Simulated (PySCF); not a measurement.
# NH3: NMR shifts at several levels of theory, part 2 of 2

PySCF 2.14.0. Atoms count from 0. Earlier steps stand in the parts before.

### Step 8. Nuclear shieldings: BP86/def2-SVPD

What the job is given:

```
{"job": {"kind": "nmr", "xc": "BP86", "basis": "def2-SVPD", "pop": false}, "charge": 0, "multiplicity": 1}
N      0.005567     0.002694     0.269341
H      0.924501    -0.196064    -0.106804
H     -0.630350    -0.700539    -0.086466
H     -0.289484     0.898682    -0.098925
```

Level: GIAO BP86/def2-SVPD NMR shielding, non-relativistic, gas phase.

What it wrote:

```text
coarse grid: 2928 points
cycle   1  E = -56.4762036668  dE = -6.084e-02  |g| = 4.387e-01  |ddm| = 1.876e+00
cycle   2  E = -56.3614200552  dE =  1.148e-01  |g| = 8.280e-01  |ddm| = 1.552e+00
cycle   3  E = -56.5207391592  dE = -1.593e-01  |g| = 1.548e-02  |ddm| = 8.885e-01
cycle   4  E = -56.5207983840  dE = -5.922e-05  |g| = 4.791e-03  |ddm| = 2.699e-02
cycle   5  E = -56.5208034147  dE = -5.031e-06  |g| = 8.171e-04  |ddm| = 6.032e-03
final grid: 27112 points
cycle   6  E = -56.5230975042  dE = -8.467e-06  |g| = 3.508e-03  |ddm| = 2.536e-02
cycle   7  E = -56.5230915537  dE =  5.951e-06  |g| = 6.289e-03  |ddm| = 8.597e-03
cycle   8  E = -56.5231001243  dE = -8.571e-06  |g| = 1.949e-04  |ddm| = 6.979e-03
cycle   9  E = -56.5231001327  dE = -8.398e-09  |g| = 1.682e-05  |ddm| = 3.177e-04
cycle  10  E = -56.5231001327  dE = -8.264e-11  |g| = 1.389e-06  |ddm| = 2.242e-05
converged SCF energy = -56.5231001327

GIAO shielding tensors (ppm)
atom      isotropic    diamagn.    paramagn.     s11        s22        s33       span
  0 N      267.443     292.763     -25.320    237.466    282.424    282.440     44.974
  1 H       31.879      29.545       2.333     26.502     27.516     41.618     15.116
  2 H       31.876      29.545       2.331     26.501     27.513     41.614     15.113
  3 H       31.876      29.545       2.331     26.501     27.513     41.615     15.114
```

It took 0.5 s on 1 thread, shared host.

In short: δ N0 0.0, H1 -0.04 ppm (means over like atoms).

### Step 9. Nuclear shieldings: OPBE/def2-SVPD

What the job is given:

```
{"job": {"kind": "nmr", "xc": "OPBE", "basis": "def2-SVPD", "pop": false}, "charge": 0, "multiplicity": 1}
N      0.005567     0.002694     0.269341
H      0.924501    -0.196064    -0.106804
H     -0.630350    -0.700539    -0.086466
H     -0.289484     0.898682    -0.098925
```

With the program's defaults for keys left out, this is: GIAO OPBE/def2-SVPD NMR shielding, non-relativistic, gas phase.

What it wrote:

```text
coarse grid: 2928 points
cycle   1  E = -56.4631489254  dE = -7.352e-02  |g| = 4.212e-01  |ddm| = 1.760e+00
cycle   2  E = -56.3658464869  dE =  9.730e-02  |g| = 7.632e-01  |ddm| = 1.098e+00
cycle   3  E = -56.5047352899  dE = -1.389e-01  |g| = 1.445e-02  |ddm| = 6.191e-01
cycle   4  E = -56.5047809983  dE = -4.571e-05  |g| = 4.697e-03  |ddm| = 4.165e-02
cycle   5  E = -56.5047858839  dE = -4.886e-06  |g| = 4.409e-04  |ddm| = 5.609e-03
final grid: 27112 points
cycle   6  E = -56.5012653192  dE = -1.088e-05  |g| = 6.875e-03  |ddm| = 3.993e-02
cycle   7  E = -56.5012454284  dE =  1.989e-05  |g| = 1.169e-02  |ddm| = 1.448e-02
cycle   8  E = -56.5012758182  dE = -3.039e-05  |g| = 3.380e-04  |ddm| = 1.072e-02
cycle   9  E = -56.5012758440  dE = -2.582e-08  |g| = 1.874e-05  |ddm| = 4.561e-04
cycle  10  E = -56.5012758441  dE = -9.352e-11  |g| = 1.873e-06  |ddm| = 2.392e-05
converged SCF energy = -56.5012758441

GIAO shielding tensors (ppm)
atom      isotropic    diamagn.    paramagn.     s11        s22        s33       span
  0 N      268.405     306.508     -38.103    238.127    283.536    283.552     45.426
  1 H       31.918      30.793       1.126     26.520     27.526     41.709     15.189
  2 H       31.915      30.795       1.120     26.518     27.523     41.704     15.186
  3 H       31.916      30.794       1.122     26.519     27.523     41.705     15.186
```

Wall time 0.5 s (1 thread, shared host).

Key values: δ N0 0.0, H1 -0.08 ppm (means over like atoms).

### Step 10. NMR shieldings: KT2/def2-SVPD

What the job is given:

```
{"job": {"kind": "nmr", "xc": "KT2", "basis": "def2-SVPD", "pop": false}, "charge": 0, "multiplicity": 1}
N      0.005567     0.002694     0.269341
H      0.924501    -0.196064    -0.106804
H     -0.630350    -0.700539    -0.086466
H     -0.289484     0.898682    -0.098925
```

Level: GIAO KT2/def2-SVPD NMR shielding, non-relativistic, gas phase.

What it wrote:

```text
coarse grid: 2928 points
cycle   1  E = -57.3368087912  dE = -6.031e-02  |g| = 4.289e-01  |ddm| = 1.900e+00
cycle   2  E = -57.2366823656  dE =  1.001e-01  |g| = 7.741e-01  |ddm| = 1.452e+00
cycle   3  E = -57.3805715649  dE = -1.439e-01  |g| = 1.214e-02  |ddm| = 8.283e-01
cycle   4  E = -57.3806113218  dE = -3.976e-05  |g| = 4.104e-03  |ddm| = 2.454e-02
cycle   5  E = -57.3806150381  dE = -3.716e-06  |g| = 7.511e-04  |ddm| = 4.070e-03
final grid: 27112 points
cycle   6  E = -57.3673077702  dE = -1.645e-05  |g| = 7.758e-03  |ddm| = 2.465e-02
cycle   7  E = -57.3672801294  dE =  2.764e-05  |g| = 1.349e-02  |ddm| = 2.608e-02
cycle   8  E = -57.3673210643  dE = -4.093e-05  |g| = 1.638e-04  |ddm| = 1.556e-02
cycle   9  E = -57.3673210702  dE = -5.892e-09  |g| = 2.597e-05  |ddm| = 1.455e-04
cycle  10  E = -57.3673210703  dE = -1.815e-10  |g| = 2.649e-06  |ddm| = 4.806e-05
converged SCF energy = -57.3673210703

GIAO shielding tensors (ppm)
atom      isotropic    diamagn.    paramagn.     s11        s22        s33       span
  0 N      268.933     293.378     -24.445    240.363    283.210    283.226     42.862
  1 H       31.881      29.816       2.066     26.489     27.511     41.645     15.156
  2 H       31.878      29.815       2.063     26.487     27.507     41.641     15.154
  3 H       31.879      29.816       2.063     26.488     27.508     41.642     15.154
```

Wall time 0.5 s (1 thread, shared host).

This run: δ N0 0.0, H1 -0.10 ppm (means over like atoms).

### Step 11. NMR shieldings: KT3/def2-SVPD

What the job is given:

```
{"job": {"kind": "nmr", "xc": "KT3", "basis": "def2-SVPD", "pop": false}, "charge": 0, "multiplicity": 1}
N      0.005567     0.002694     0.269341
H      0.924501    -0.196064    -0.106804
H     -0.630350    -0.700539    -0.086466
H     -0.289484     0.898682    -0.098925
```

With the program's defaults for keys left out, this is: GIAO KT3/def2-SVPD NMR shielding, non-relativistic, gas phase.

What it wrote:

```text
coarse grid: 2928 points
cycle   1  E = -57.2899431065  dE = -6.267e-02  |g| = 4.442e-01  |ddm| = 1.860e+00
cycle   2  E = -57.1754183508  dE =  1.145e-01  |g| = 8.110e-01  |ddm| = 1.237e+00
cycle   3  E = -57.3366764777  dE = -1.613e-01  |g| = 1.338e-02  |ddm| = 7.136e-01
cycle   4  E = -57.3367230194  dE = -4.654e-05  |g| = 4.114e-03  |ddm| = 3.150e-02
cycle   5  E = -57.3367268574  dE = -3.838e-06  |g| = 5.372e-04  |ddm| = 4.756e-03
final grid: 27112 points
cycle   6  E = -57.3242325170  dE = -2.365e-05  |g| = 2.071e-03  |ddm| = 3.906e-02
cycle   7  E = -57.3242312500  dE =  1.267e-06  |g| = 3.092e-03  |ddm| = 7.398e-03
cycle   8  E = -57.3242334024  dE = -2.152e-06  |g| = 3.430e-04  |ddm| = 3.637e-03
cycle   9  E = -57.3242334294  dE = -2.701e-08  |g| = 2.628e-05  |ddm| = 2.534e-04
cycle  10  E = -57.3242334296  dE = -1.909e-10  |g| = 2.366e-06  |ddm| = 2.957e-05
converged SCF energy = -57.3242334296

GIAO shielding tensors (ppm)
atom      isotropic    diamagn.    paramagn.     s11        s22        s33       span
  0 N      266.090     298.419     -32.329    237.051    280.602    280.619     43.568
  1 H       31.978      30.504       1.474     26.657     27.726     41.550     14.893
  2 H       31.975      30.505       1.470     26.656     27.723     41.546     14.890
  3 H       31.976      30.504       1.471     26.656     27.724     41.547     14.890
```

Run time: 0.5 s. Hardware: 1 thread, shared host.

Key values: δ N0 0.0, H1 -0.01 ppm (means over like atoms).

### Step 12. Shielding tensors: B97-D/def2-SVPD

What the job is given:

```
{"job": {"kind": "nmr", "xc": "B97-D", "basis": "def2-SVPD", "pop": false}, "charge": 0, "multiplicity": 1}
N      0.005567     0.002694     0.269341
H      0.924501    -0.196064    -0.106804
H     -0.630350    -0.700539    -0.086466
H     -0.289484     0.898682    -0.098925
```

With the program's defaults for keys left out, this is: GIAO B97-D/def2-SVPD NMR shielding, non-relativistic, gas phase.

What it wrote:

```text
coarse grid: 2928 points
cycle   1  E = -56.4450246155  dE = -6.421e-02  |g| = 4.330e-01  |ddm| = 1.866e+00
cycle   2  E = -56.3377146742  dE =  1.073e-01  |g| = 8.013e-01  |ddm| = 1.302e+00
cycle   3  E = -56.4888549366  dE = -1.511e-01  |g| = 1.512e-02  |ddm| = 7.382e-01
cycle   4  E = -56.4889079240  dE = -5.299e-05  |g| = 4.543e-03  |ddm| = 1.818e-02
cycle   5  E = -56.4889125873  dE = -4.663e-06  |g| = 6.000e-04  |ddm| = 6.093e-03
final grid: 27112 points
cycle   6  E = -56.4892048680  dE = -8.498e-06  |g| = 5.046e-03  |ddm| = 3.665e-02
cycle   7  E = -56.4891929778  dE =  1.189e-05  |g| = 8.875e-03  |ddm| = 1.645e-02
cycle   8  E = -56.4892103314  dE = -1.735e-05  |g| = 1.728e-04  |ddm| = 9.484e-03
cycle   9  E = -56.4892103378  dE = -6.447e-09  |g| = 2.564e-05  |ddm| = 1.711e-04
cycle  10  E = -56.4892103380  dE = -1.728e-10  |g| = 1.680e-06  |ddm| = 3.126e-05
converged SCF energy = -56.4892103380

GIAO shielding tensors (ppm)
atom      isotropic    diamagn.    paramagn.     s11        s22        s33       span
  0 N      265.210     296.266     -31.056    235.105    280.255    280.272     45.167
  1 H       31.960      30.022       1.938     26.637     27.703     41.539     14.903
  2 H       31.957      30.022       1.934     26.635     27.700     41.535     14.900
  3 H       31.957      30.022       1.935     26.636     27.700     41.536     14.900
```

It took 0.5 s on 1 thread, shared host.

In short: δ N0 0.0, H1 0.06 ppm (means over like atoms).

### Step 13. Nuclear shieldings: B3LYP/def2-SVPD

What the job is given:

```
{"job": {"kind": "nmr", "xc": "B3LYP", "basis": "def2-SVPD", "pop": false}, "charge": 0, "multiplicity": 1}
N      0.005567     0.002694     0.269341
H      0.924501    -0.196064    -0.106804
H     -0.630350    -0.700539    -0.086466
H     -0.289484     0.898682    -0.098925
```

With the program's defaults for keys left out, this is: GIAO B3LYP/def2-SVPD NMR shielding, non-relativistic, gas phase.

What it wrote:

```text
coarse grid: 2928 points
cycle   1  E = -56.4878390752  dE = -8.476e-02  |g| = 3.786e-01  |ddm| = 1.880e+00
cycle   2  E = -56.4478159657  dE =  4.002e-02  |g| = 5.688e-01  |ddm| = 1.255e+00
cycle   3  E = -56.5209161107  dE = -7.310e-02  |g| = 1.562e-02  |ddm| = 6.555e-01
cycle   4  E = -56.5209712274  dE = -5.512e-05  |g| = 2.717e-03  |ddm| = 1.522e-02
cycle   5  E = -56.5209727413  dE = -1.514e-06  |g| = 3.619e-04  |ddm| = 4.129e-03
final grid: 27112 points
cycle   6  E = -56.5245174571  dE = -5.817e-06  |g| = 3.717e-03  |ddm| = 2.018e-02
cycle   7  E = -56.5245138983  dE =  3.559e-06  |g| = 5.530e-03  |ddm| = 9.172e-03
cycle   8  E = -56.5245204609  dE = -6.563e-06  |g| = 5.196e-05  |ddm| = 6.118e-03
cycle   9  E = -56.5245204615  dE = -6.137e-10  |g| = 1.691e-05  |ddm| = 6.258e-05
converged SCF energy = -56.5245204615

GIAO shielding tensors (ppm)
atom      isotropic    diamagn.    paramagn.     s11        s22        s33       span
  0 N      266.597     292.711     -26.114    237.270    281.252    281.269     44.000
  1 H       31.814      29.639       2.176     26.386     27.420     41.637     15.251
  2 H       31.811      29.638       2.173     26.384     27.416     41.633     15.248
  3 H       31.812      29.639       2.173     26.385     27.417     41.634     15.249
```

Run time: 0.4 s. Hardware: 1 thread, shared host.

This run: δ N0 0.0, H1 0.18 ppm (means over like atoms).

### Step 14. Run by run: NMR shifts

Isotropic shieldings (ppm), means over like atoms, with basis size and wall time:

| run | H1 | N0 | functions | time |
| --- | --- | --- | --- | --- |
| X3LYP/6-31++G** | 31.74 | 270.4 | 36 | 0.4 s |
| PW91/6-31++G** | 31.78 | 271.6 | 36 | 0.4 s |
| HF/def2-SVPD | 31.74 | 268.1 | 44 | 0.1 s |
| LDA/def2-SVPD | 31.49 | 273.8 | 44 | 0.3 s |
| PBE/def2-SVPD | 31.85 | 268.3 | 44 | 0.5 s |
| BLYP/def2-SVPD | 31.90 | 265.4 | 44 | 0.5 s |
| BP86/def2-SVPD | 31.88 | 267.4 | 44 | 0.5 s |
| OPBE/def2-SVPD | 31.92 | 268.4 | 44 | 0.5 s |
| KT2/def2-SVPD | 31.88 | 268.9 | 44 | 0.5 s |
| KT3/def2-SVPD | 31.98 | 266.1 | 44 | 0.5 s |
| B97-D/def2-SVPD | 31.96 | 265.2 | 44 | 0.5 s |
| B3LYP/def2-SVPD | 31.81 | 266.6 | 44 | 0.4 s |

### Step 15. Summary of results

The summary covers parts 1 to 2.

| quantity | value |
| --- | --- |
| 1H shifts against TMS (X3LYP/6-31++G**, means over atoms taken as alike) | 0.21 ppm |
| shieldings of N (X3LYP/6-31++G**) | N0 270.4 ppm |
| range of the shielding of N0 | 265.2 to 273.8 ppm |

In words: Single values in the summary come from the first run of each kind that ended normally (X3LYP/6-31++G**), which need not be the best level. At X3LYP/6-31++G**: The largest span, 45 ppm, is at N0, where the paramagnetic term is -48 ppm. In ppm, N0 moves most: its shielding spreads over 8.6 ppm, from 265.2 (B97-D/def2-SVPD) to 273.8 (LDA/def2-SVPD).
